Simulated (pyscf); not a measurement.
HO–PH–OH + H• -> •O–PH–OH + H₂, a hydrogen abstraction (doublet surface; H–O broken, H–H formed). Structures and frequencies: ωB97X-D3(BJ)/def2-SVP in PySCF. Energies in kJ/mol from the separated reactants.

GFN2-xTB: tblite. Open shells include the spin-polarisation term, which plain GFN2-xTB lacks and which lowers the free H atom, so plain GFN2-xTB gives other energies here. 

Q: Quick spin-polarised GFN2-xTB single points give ΔE‡ = 36.0 kJ/mol and ΔE = +8.1 kJ/mol. What does ωB97M-D3(BJ)/def2-TZVP give, and how far is the quick result from it?

A: ωB97M-D3(BJ)/def2-TZVP gives ΔE‡ = 31.3 kJ/mol and ΔE = -96.5 kJ/mol. Spin-polarised GFN2-xTB lies 4.7 kJ/mol over it in the barrier and 104.6 kJ/mol over it in the reaction energy, so on this step it does not hold to within 12.6 kJ/mol. ωB97M-D3(BJ)/def2-TZVP has limits of its own. This is the saddle that the search found; another between the same sides may lie lower. The angle at the transferred H is 173°.
